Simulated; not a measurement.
## Worked example: the barrier

An elementary step of C2H5N2, doublet (C₂H₃N (CC#N) + NH₂ → C₂H₂N ([CH2][C][N]) + NH₃; bonds formed: H1–N5; bonds broken: H1–C2). “Start” is the structure reached by relaxing down from the saddle towards the reactants; PBE0-D4/def2-TZVP structures. The saddle:

H1  (0.556, 0.058, 0.410)
C2  (0.424, 0.052, -0.860)
C3  (-0.947, -0.123, -1.212)
N4  (-2.065, -0.267, -1.454)
N5  (0.459, 0.046, 1.722)
H6  (1.058, -0.775, -1.173)
H7  (0.825, 1.019, -1.160)
H8  (-0.090, -0.808, 1.860)
H9  (-0.221, 0.798, 1.867)
(Å)

Basis: def2-TZVPP and def2-QZVPP; cores frozen in the correlated methods; orbitals are unrestricted.

Energies in eV:

| quantity | saddle | start |
| --- | --- | --- |
| Hartree–Fock, triple zeta (X = 3) | -5102.74853 | -5104.06625 |
| Hartree–Fock, quadruple zeta (X = 4) | -5102.97147 | -5104.29176 |
| MP2 correlation, X = 3 | -19.61214 | -19.03441 |
| MP2 correlation, X = 4 | -20.91460 | -20.33168 |
| CCSD(T) correlation, X = 3 | -21.39752 | -20.73203 |

(1) Work out the barrier at the basis limit: extrapolate Hartree–Fock as E(X) = E∞ + A exp(−7.88 √X) and the MP2 correlation as E(X) = E∞ + B X^−2.97 (the exponents that Neese and Valeev fitted for def2-TZVPP and QZVPP), then add CCSD(T) − MP2 in triple zeta.

No T1 diagnostic of these runs exceeds 0.029. ⟨S²⟩ of the unrestricted Hartree–Fock references: 0.76 to 0.93 (a pure state has 0.75). The unrestricted reference is spin-contaminated, which hurts MP2 most.

Answers

(1) Each step is linear, so take the differences first (saddle − start): Hartree–Fock 1.31772 (X = 3) and 1.32029 (X = 4); MP2 correlation -0.57773 and -0.58292; CCSD(T) correlation -0.66549.
Two points give E∞ = E(4) + w [E(4) − E(3)], with w = 1/(exp(7.88 (2 − √3)) − 1) = 0.1377 for Hartree–Fock and w = 1/((4/3)^2.97 − 1) = 0.7407 for the correlation.
Hartree–Fock: 1.32029 + 0.1377 × 0.00257 = 1.3206 eV.
MP2 correlation: -0.58292 + 0.7407 × (-0.00519) = -0.5868 eV.
CCSD(T) − MP2: -0.66549 − (-0.57773) = -0.0878 eV.
Sum: 1.3206 + (-0.5868) + (-0.0878) = 0.6460 eV, or 14.90 kcal/mol. Plain CCSD(T) in triple zeta gives 0.6522 eV, so the larger basis shifts the result by -0.0062 eV.

Labels in which every atom is bracketed show which atoms are joined, not bond orders.

For scale, one of the runs: CCSD(T)/def2-TZVPP, 194 basis functions, launched by `dft run in.yaml --threads 4 --pin off --events-out ev --progress --plain --max-ram 9574MiB`. Time: 2.4 min of wall clock on 4 CPU threads of an Arm Neoverse V1; the host was shared. Peak host memory: 6.2 GiB.
